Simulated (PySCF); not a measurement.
# One shape, several levels: doublet [SiF2]+

Aim: a comparison of 6 runs (UHF/STO-3G, UHF/3-21G, UB3LYP/6-31G*, U-wB97M-V/def2-TZVP, UB2PLYP/def2-TZVP, USCS-MP2/def2-TZVP) of doublet [SiF2]+. The job is set up through a Python script.

Program for the calculation: PySCF 2.14.0.

1 further run of the same task is left out (set aside as unsound or not needed).

### 1 Starting point

The species is [SiF2]+ (3 atoms), meant as a doublet with charge +1. As SMILES of the parent species, `F[Si]F`. Geometry: relaxed at PBE0-D4/def2-TZVP. That shape belongs to the parent species and isn't relaxed for this state.

Bond lengths: F1–Si2 1.602 Å, Si2–F3 1.602 Å. Angles: F1–Si2–F3 100.6°.

### 2 The energy at UHF/STO-3G (run 1)

Input file input.py:

```python
from pyscf import gto

mol = gto.Mole()
mol.atom = '''
F      0.314261     2.356111     0.433503
Si    -1.124198    -0.087683    -0.623799
F      0.809937    -2.268427     0.190295
'''
mol.unit = 'bohr'
mol.basis = 'sto-3g'
mol.spin = 1
mol.max_memory = 1860
mol.charge = 1
mol.verbose = 4
mol.build()

mf = mol.UHF()
mf.conv_tol = 1e-10
mf.kernel()
if not mf.converged:
    mf = mf.newton().run(mf.mo_coeff, mf.mo_occ)

energy = mf.e_tot
print('Final energy', energy)
```

Started as:

```console
$ OMP_NUM_THREADS=1 python input.py
```

Output:

```text
PySCF version 2.14.0

[... 87 lines left out ...]
converged SCF energy = -481.443757605361  <S^2> = 0.7812828  2S+1 = 2.0310419
Final energy -481.44375760536093
```

Wall time 0.6 s (1 thread of Arm Neoverse V2, shared host); peak memory 0.12 GiB.

### 3 The energy at UHF/3-21G (run 2)

Input file run.py:

```python
from pyscf import gto

mol = gto.Mole()
mol.atom = 'F 0.166300 1.246800 0.229400; Si -0.594900 -0.046400 -0.330100; F 0.428600 -1.200400 0.100700'
mol.max_memory = 1860
mol.basis = '3-21g'
mol.verbose = 4
mol.charge = 1
mol.spin = 1
mol.build()

calc0 = mol.UHF()
calc0.conv_tol = 1e-10
calc0.kernel()
if not calc0.converged:
    calc0 = calc0.newton().run(calc0.mo_coeff, calc0.mo_occ)

etot = calc0.e_tot
print('E = %.10f Eh' % etot)
```

Started as:

```console
$ OMP_NUM_THREADS=1 python run.py
```

Output:

```text
PySCF version 2.14.0

[... 83 lines left out ...]
converged SCF energy = -484.920086920715  <S^2> = 0.75759413  2S+1 = 2.0075798
E = -484.9200869207 Eh
```

It took 0.6 s on 1 thread of Arm Neoverse V2, shared host; peak memory 0.12 GiB.

Runs 3 to 5 aren't shown in full; the table further down has their settings and results.

### 4 The energy at USCS-MP2/def2-TZVP (run 6)

Input file run.py:

```python
from pyscf import gto, mp

mol = gto.Mole()
mol.atom = '''
F      0.166300     1.246800     0.229400
Si    -0.594900    -0.046400    -0.330100
F      0.428600    -1.200400     0.100700
'''
mol.verbose = 3
mol.basis = 'def2-tzvp'
mol.max_memory = 1860
mol.spin = 1
mol.charge = 1
mol.build()

mf = mol.UHF()
mf.conv_tol = 1e-10
mf.kernel()
if not mf.converged:
    mf = mf.newton().run(mf.mo_coeff, mf.mo_occ)

pt = mp.MP2(mf, frozen=7).run()
energy = mf.e_tot + 1.2 * pt.e_corr_os + pt.e_corr_ss / 3
print('E(%s) = %.9f' % ('SCS-MP2', energy))
```

Started as:

```console
$ OMP_NUM_THREADS=1 python run.py
```

Output:

```text
converged SCF energy = -487.637586602258  <S^2> = 0.7550663  2S+1 = 2.0050599
E(UMP2) = -488.208891784032  E_corr = -0.571305181773558
E(SCS-UMP2) = -488.191481395509  E_corr = -0.553894793251022
E(SCS-MP2) = -488.191481396
```

Wall time 3.6 s (1 thread of Arm Neoverse V2, shared host); peak memory 0.25 GiB.

### 5 The series

```
run                                level  integration grid  nlc grid  energy (Eh)  HOMO energy (eV)  LUMO energy (eV)   ⟨S²⟩  wall time
  1                           UHF/STO-3G                 –         –  -481.443758            -18.59             -6.19  0.781      0.6 s
  2                            UHF/3-21G                 –         –  -484.920087            -21.45             -9.73  0.758      0.6 s
  3  UB3LYP/6-31G* (spherical functions)                 5         –  -488.852759            -17.41            -13.92  0.752      6.9 s
  4                  U-wB97M-V/def2-TZVP                 5         1  -488.911500            -19.85            -11.75  0.752       65 s
  5                    UB2PLYP/def2-TZVP                 5         –  -488.754397            -19.30            -12.27  0.754       19 s
  6                   USCS-MP2/def2-TZVP                 –         –  -488.191481            -21.82             -9.40  0.755      3.6 s
```

### 6 Summary of results

| quantity | value |
| --- | --- |
| run 6: total energy | -488.19148 Eh |
| run 6: HOMO energy (Hartree–Fock orbitals) (highest over α and β) | -21.82 eV |
| run 6: LUMO energy (Hartree–Fock orbitals) (lowest over α and β) | -9.40 eV |
| run 6: correlation energy (7 core orbitals frozen) | -553.9 mEh |
| run 6: ⟨S²⟩ of the reference determinant | 0.755 |

What this shows: Totals of different functionals can't be ranked against each other. In run 1 the basis is minimal, so the values are rough. All runs together took 96 s, the longest 65 s.
